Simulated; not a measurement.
# singlet O2 at 6 levels

We compute a comparison of 6 runs (B2PLYP/STO-3G, BLYP/STO-3G, CAM-B3LYP/STO-3G, r2SCAN0/STO-3G, revPBE/STO-3G, MP2/STO-3G) of singlet O2. 

Program for the calculation: unnamed code.

35 further runs of the same task are left out: 14 that didn't finish, 21 set aside as unsound or not needed.

## 1. The structure to begin with

O2 has 2 atoms, charge 0, and is taken as a singlet. SMILES of the parent species: `O=O`. The coordinates come from a PBE0-D4/def2-TZVP relaxation. That shape belongs to the parent species and isn't relaxed for this state.

Bond lengths: O1–O2 1.193 Å.

## 2. A single-point energy at B2PLYP/STO-3G (run 1)

run.yaml

```yaml
crystal:
  periodic: [false, false, false]
  atoms:
    - {symbol: O, position_ang: [0.509550, -0.164850, 0.262450]}
    - {symbol: O, position_ang: [-0.509550, 0.164850, -0.262450]}
basis:
  gaussian: {orbitals: STO-3G}
accuracy: high
correlation: {frozen_orbitals: {O: 1}}
hamiltonian: {xc: {name: B2PLYP}}
```

Command:

```
dft run run.yaml --threads 1 --pin off --max-ram 3480MiB --events-out events.jsonl --progress --plain --runs-dir runs
```

What it wrote:

```text
Warning: RAYON_NUM_THREADS=1 ignored (pool sized by the plan → 1); use --threads N
Functional definition: B2PLYP
  name "B2PLYP"
  parameter a = 0.53
  parameter c = 0.27
  exchange = (1 - a)*b88_x + a*exact_x
  correlation = (1 - c)*lyp_c + c*(mp2_os + mp2_ss)
149 factors; integrals over basis functions are off by at most 4.0e-8 eV
mean field evaluation 1: about -4026.8172 eV, gradient 6.9e0 eV
mean field evaluation 2: about -4026.8405 eV, gradient 7.1e0 eV
mean field evaluation 4: about -4026.9915 eV, gradient 3.0e-2 eV
mean field evaluation 8: about -4026.9912 eV, gradient 3.3e-5 eV
mean field -4026.99118682 eV, -147.9891965228 hartree, gradient 4.8e-8 eV, S^2 0.000000; 0 other end points of the search recorded, 0 dependent functions left out; unrestricted orbitals would lower it
2 core orbitals not correlated: weight in the atoms' cores, before any rotation towards them, 1.000 or more for the frozen orbitals, at most 0.000 for the correlated occupied ones
reference -4026.99119487 eV, -147.9891968188 hartree; 6, 6 occupied and 2, 2 virtual orbitals, 149 factors
second order -4.40902629 eV of doubles, -0.00000000 eV of singles
Total energy: -4028.18163197 eV, -148.0329445752 hartree
```

Wall time 0.4 s (1 thread of Arm Neoverse V1, shared host).

## 3. A single-point energy at BLYP/STO-3G (run 2)

job.yaml

```yaml
crystal:
  periodic: [false, false, false]
  atoms:
    - {symbol: O, position_ang: [0.509550, -0.164850, 0.262450]}
    - {symbol: O, position_ang: [-0.509550, 0.164850, -0.262450]}
basis:
  gaussian:
    orbitals: STO-3G
hamiltonian:
  xc: {name: BLYP}
accuracy: high
```

Command:

```
dft run job.yaml --threads 1 --pin off --max-ram 3480MiB --events-out events.jsonl --progress --plain --runs-dir runs
```

What it wrote:

```text
Warning: RAYON_NUM_THREADS=1 ignored (pool sized by the plan → 1); use --threads N
Functional definition: BLYP
  name "BLYP"
  parameter beta = 0.0042
  parameter a = 0.04918
  parameter b = 0.132
  parameter c = 0.2533
  parameter d = 0.349
  exchange = b88_x(beta = beta)
  correlation = lyp_c(a = a, b = b, c = c, d = d)
149 factors; integrals over basis functions are off by at most 4.0e-8 eV
mean field evaluation 1: about -4031.6768 eV, gradient 7.4e0 eV
mean field evaluation 2: about -4031.8598 eV, gradient 1.6e0 eV
mean field evaluation 4: about -4031.8688 eV, gradient 7.8e-3 eV
mean field evaluation 8: about -4031.8337 eV, gradient 6.9e-4 eV
mean field evaluation 16: about -4031.8834 eV, gradient 6.5e-8 eV
mean field -4031.83373863 eV, -148.1671570197 hartree, gradient 8.4e-9 eV, S^2 0.000000; 1 other end points of the search recorded, 0 dependent functions left out
reference -4031.83375571 eV, -148.1671576472 hartree; 8, 8 occupied and 2, 2 virtual orbitals, 149 factors
Total energy: -4031.83375571 eV, -148.1671576472 hartree
```

It took 0.42 s on 1 thread of Arm Neoverse V1, shared host.

Runs 3 to 5 aren't shown in full; the table further down has their settings and results.

## 4. A single-point energy at MP2/STO-3G (run 6)

run.yaml

```yaml
crystal:
  periodic: [false, false, false]
  atoms:
    - {symbol: O, position_ang: [0.509550, -0.164850, 0.262450]}
    - {symbol: O, position_ang: [-0.509550, 0.164850, -0.262450]}
basis:
  gaussian:
    orbitals: STO-3G
correlation:
  method: mp2
  frozen_orbitals: {O: 1}
accuracy: high
```

Command:

```
dft run run.yaml --threads 1 --pin off --max-ram 3480MiB --events-out events.jsonl --progress --plain --runs-dir runs
```

What it wrote:

```text
Warning: RAYON_NUM_THREADS=1 ignored (pool sized by the plan → 1); use --threads N
Functional definition: HF
  name "HF"
  exchange = exact_x
  correlation = 0
149 factors; integrals over basis functions are off by at most 4.0e-8 eV
mean field evaluation 1: about -4014.8354 eV, gradient 6.5e0 eV
mean field evaluation 2: about -4014.9173 eV, gradient 6.7e0 eV
mean field evaluation 4: about -4015.0275 eV, gradient 1.6e-1 eV
mean field evaluation 8: about -4015.0274 eV, gradient 1.5e-5 eV
mean field -4015.02736412 eV, -147.5495341480 hartree, gradient 2.5e-8 eV, S^2 0.000000; 2 other end points of the search recorded, 0 dependent functions left out; unrestricted orbitals would lower it
mean field evaluation 16: about -4015.3493 eV, gradient 1.1e1 eV
unrestricted determinant -4016.68476781 eV, -147.6104426102 hartree, S^2 1.0022
2 core orbitals not correlated: weight in the atoms' cores, before any rotation towards them, 1.000 or more for the frozen orbitals, at most 0.000 for the correlated occupied ones
reference -4015.02736412 eV, -147.5495341480 hartree; 6, 6 occupied and 2, 2 virtual orbitals, 149 factors
second order -3.27380595 eV of doubles, -0.00000000 eV of singles
Total energy: -4018.30117007 eV, -147.6698442976 hartree
```

Wall time 0.06 s (1 thread of Arm Neoverse V1, shared host).

## 5. The series

```
run             level  frozen core orbitals  energy (Eh)  wall time
  1     B2PLYP/STO-3G                     2  -148.032945      0.4 s
  2       BLYP/STO-3G                     –  -148.167158     0.42 s
  3  CAM-B3LYP/STO-3G                     –  -148.142108      0.4 s
  4    r2SCAN0/STO-3G                     –  -148.143425     0.99 s
  5     revPBE/STO-3G                     –  -148.184796     0.42 s
  6        MP2/STO-3G                     2  -147.669844     0.06 s
```

## 6. Summary of results

```
                                          quantity          value
                               run 6: total energy  -147.66984 Eh
run 6: correlation energy (2 core orbitals frozen)     -120.3 mEh
```

Totals of different functionals can't be ranked against each other. In runs 1, 6 the log says that unrestricted orbitals would lower the reference, so the values rest on an unstable closed-shell determinant (other closed-shell runs at this shape may share the fault). In runs 1, 2, 3, 4, 5, 6 the basis is minimal, so the values are rough. All runs together took 2.7 s, the longest 0.99 s.
